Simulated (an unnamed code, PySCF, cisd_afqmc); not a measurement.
System: NH2, charge 0, doublet. NH2 (SMILES [NH2], doublet).
B3LYP-D3(BJ)/def2-TZVP minimum from the unnamed code:
```xyz
3

N      0.0046     0.0019     0.1418
H     -0.0276     0.7996    -0.5065
H     -0.0044    -0.8126    -0.4860
```
Charge 0, spin multiplicity 2.

Atomisation energy term by term, kcal/mol (programs: unnamed code, cisd_afqmc). UHF or UKS for unpaired electrons; spin-orbit terms are left out. Correlated methods leave the cores frozen. Rows without X2C or -DK are non-relativistic. AFQMC/CISD: phaseless, guided by CISD from CCSD amplitudes; bars are statistical, one sigma. Outlying blocks are dropped, and bars are widened where a walk drifts. Over all cases where full CI ran beside it in this data, AFQMC minus full CI had a median of +0.1 mEh and passed +0.4 mEh in a tenth of the cases. CBS(X,Y): correlation extrapolated as X^-3, Hartree-Fock from the larger set (Q,5: extrapolated as (X+1)exp(-9√X)). A bracket is a step between two methods taken in the basis named. '+ core + X2C': CCSD(T) terms for core correlation (cc-pwCVTZ) and scalar relativity (cc-pVTZ-DK). Full CI freezes restricted core orbitals, also for open shells, while coupled cluster freezes unrestricted ones, so a FCI - CCSDT(Q) step of under 0.1 kcal/mol can come largely from this change of core and not from missing correlation; the composite that ends in it estimates full CI at the basis-set limit. For partners of very few electrons the exact lower level stands in for a higher one.

```json
[
 {"term": "Hartree-Fock", "basis": "CBS(cc-pVQZ,cc-pV5Z)", "kcal/mol": "117.61"},
 {"term": "CCSD correlation", "basis": "CBS(cc-pVQZ,cc-pV5Z)", "kcal/mol": "62.03"},
 {"term": "(T)", "basis": "CBS(cc-pVQZ,cc-pV5Z)", "kcal/mol": "2.52"},
 {"term": "CCSDT(Q) - CCSD(T)", "basis": "cc-pVQZ", "kcal/mol": "0.15"},
 {"term": "FCI - CCSDT(Q)", "basis": "cc-pVDZ", "kcal/mol": "0.07"},
 {"term": "core correlation", "basis": "cc-pwCVTZ", "kcal/mol": "0.38"},
 {"term": "scalar relativity", "basis": "X2C, cc-pVTZ-DK", "kcal/mol": "-0.16"},
 {"term": "minus zero-point energy", "basis": "Hessian by PySCF at B3LYP-D3(BJ)/def2-TZVP", "kcal/mol": "-11.86"},
 {"term": "sum: D0", "basis": "", "kcal/mol": "170.7"}
]
```

The step beyond CCSD(T) by other levels: FCI in cc-pVDZ 0.31; CCSDTQ in cc-pVDZ 0.25; AFQMC/CISD in cc-pVDZ 0.27 ± 0.12; CCSDT(Q) in cc-pVDZ 0.25; AFQMC/CISD in cc-pVTZ 0.11 ± 0.05; CCSDT(Q) in cc-pVTZ 0.16; AFQMC/CISD in cc-pVQZ 0.08 ± 0.07 kcal/mol.
